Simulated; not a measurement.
# Reading a saddle point

A first-order saddle point of SiH$_{7}$OF, singlet, PBE0-D4/def2-TZVP, with one imaginary mode of 901i cm⁻¹:

Si1  (-0.922, 0.286, 0.343)
H2  (0.005, -1.125, 0.711)
H3  (-1.868, -0.623, -0.355)
H4  (-1.405, 1.640, -0.136)
H5  (-1.094, 0.410, 1.812)
H6  (1.337, -0.072, -0.607)
O7  (0.674, 0.735, -0.426)
H8  (0.856, -1.375, 0.191)
F9  (1.769, -1.327, -0.466)
H10  (0.649, 1.451, -1.068)
(Å)

Basis: def2-TZVPP and def2-QZVPP; cores frozen in the correlated methods. Extrapolation: Hartree–Fock as exp(−7.88 √X), correlation as X^−2.97.

Problem. Which contacts change along the imaginary mode, and what lies on either side? (A judgement: the text doesn't fix the answer.)

Solution. By the calculation: The step is SiH₄ + H₂O + HF → SiH₄O ([OH][SiH3]) + HF + H₂, with the molecules in contact on both sides. Shortening one way: Si1–O7, H2–H8, H6–F9; lengthening the same way: Si1–H2, H6–O7, H8–F9.
```csv
pair,one side (Å),saddle (Å),other side (Å)
Si1–O7,4.04,1.83,1.67
H2–H8,3.39,1.03,0.75
H6–F9,3.12,1.34,0.94
Si1–H2,1.48,1.73,3.61
H6–O7,0.96,1.06,1.67
H8–F9,0.95,1.13,2.58
```

Problem. Which side is lower, and how far does the saddle lie above each? (To be estimated.)

Solution. Computed: The side with Si1–O7, H2–H8, H6–F9 short is lower by 0.557 eV; the saddle lies 2.112 eV above it and 1.555 eV above the other (CCSD(T) at an estimated basis limit (MP2 extrapolated from triple and quadruple zeta, plus CCSD(T) − MP2 in triple zeta); electronic energies).

No T1 diagnostic of these runs exceeds 0.012.

Labels in which every atom is bracketed show which atoms are joined, not bond orders.

For scale, one of the runs: CCSD(T)/def2-TZVPP, 202 basis functions (an equivalent command: `dft run in.yaml --threads 4`). Hardware: 4 CPU threads, shared host. Wall time 44 s; peak host memory 2.5 GiB.
